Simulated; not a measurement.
## A barrier at the coupled-cluster level

Start structure (AlH₂F, closed shell), relaxed at PBE0-D4/def2-TZVP:

Al1  (-0.026, -0.046, 0.015)
F2  (0.761, 1.336, -0.425)
H3  (0.081, -1.273, -0.968)
H4  (-0.815, -0.017, 1.378)
(Å)

The step: AlH₂F ([F][AlH2]) → AlH + HF; bonds formed: F2–H3; bonds broken: Al1–F2, Al1–H3. Basis: def2-TZVPP and def2-QZVPP; cores frozen in the correlated methods. Extrapolation: Hartree–Fock as exp(−7.88 √X), correlation as X^−2.97. Energies below are by CCSD(T) at an estimated basis limit (MP2 extrapolated from triple and quadruple zeta, plus CCSD(T) − MP2 in triple zeta).

Question: What are the electronic barrier and the energy of the step, from the start structure to the end structure? (Judge from chemistry; the value comes from the calculation.)

Answer: By the calculation: Barrier 83.36 kcal/mol; step energy 69.53 kcal/mol (uphill); reverse barrier, their difference, 13.83 kcal/mol. Barrier and step energy count from the start structure, the reverse barrier from the end structure.

The saddle point: One imaginary mode of 1256i cm⁻¹.
| pair | start (Å) | saddle (Å) | end (Å) |
| --- | --- | --- | --- |
| F2–H3 | 2.75 | 1.18 | 0.93 |
| Al1–F2 | 1.65 | 1.93 | 2.48 |
| Al1–H3 | 1.58 | 1.74 | 2.75 |

Zero-point energy (harmonic, PBE0-D4): ZPE is 9.61 kcal/mol at the start and 7.22 kcal/mol at the saddle, so the barrier goes from 83.36 to 80.96 kcal/mol.

First-order rate constant out of the start structure at 298 K by transition-state theory, with harmonic vibrational free energies alone and no tunnelling: ΔA‡ = 80.89 kcal/mol, so k = (kB T/h) exp(−ΔA‡/kB T) ≈ 10^-47 s⁻¹ (an order of magnitude at best: rotation, the number of equivalent paths and anharmonicity are left out).

No T1 diagnostic of these runs exceeds 0.019. The restricted Hartree–Fock reference is unstable towards an unrestricted one at one or more of these structures.

Labels in which every atom is bracketed show which atoms are joined, not bond orders.

For scale, one of the runs: CCSD(T)/def2-TZVPP, 101 basis functions, launched by `dft run in.yaml --threads 2 --pin off --events-out ev --progress --plain --max-ram 4352MiB`. Hardware: 2 CPU threads of an Arm Neoverse V2, shared host. Wall time about 1.4 s.
